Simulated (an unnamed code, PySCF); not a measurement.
Molecule: nitrous oxide, N2O, net charge 0, singlet state. SMILES: N#[N+][O-]
Coordinates optimised at B3LYP-D3(BJ)/def2-TZVP (unnamed code):
```xyz
3

N      0.0000     0.0000    -1.1943
N      0.0000     0.0000    -0.0734
O      0.0000     0.0000     1.1093
```

Wanted: vertical triplet-singlet gap, E(triplet) - E(singlet), in eV. Set-up: 6-31G* and kin with 6d, 5d where marked; open shells spin-unrestricted; each state is the SCF solution reached for its charge and spin; spin-orbit terms left out; non-relativistic; dispersion terms only where a functional's name holds one. Ab initio and DFT rows: single points at B3LYP-D3(BJ) geometries (unnamed code). The wB97M-V triplet was checked to be a minimum among SCF solutions. The M06-2X triplet was not checked and may be a higher one, so the difference between the two gaps may come from unlike triplets and not from the functionals.

```csv
species,coefficient,"E at M06-2X/6-31G* (5d) (PySCF), Eh","E at wB97M-V/def2-TZVPD (unnamed code), Eh"
"charge 0, triplet",+1,-184.34415,-184.47785
"charge 0, singlet",-1,-184.58270,-184.69669
```

 1 Eh = 27.2114 eV.

### Question
Work the quantity out at each level.

### Answer

- M06-2X/6-31G* (5d): the sum of coefficient times E is 0.23855 Eh, or 6.491 eV. Result: 6.49 eV.
- wB97M-V/def2-TZVPD: the sum of coefficient times E is 0.21884 Eh, or 5.955 eV. Result: 5.95 eV.
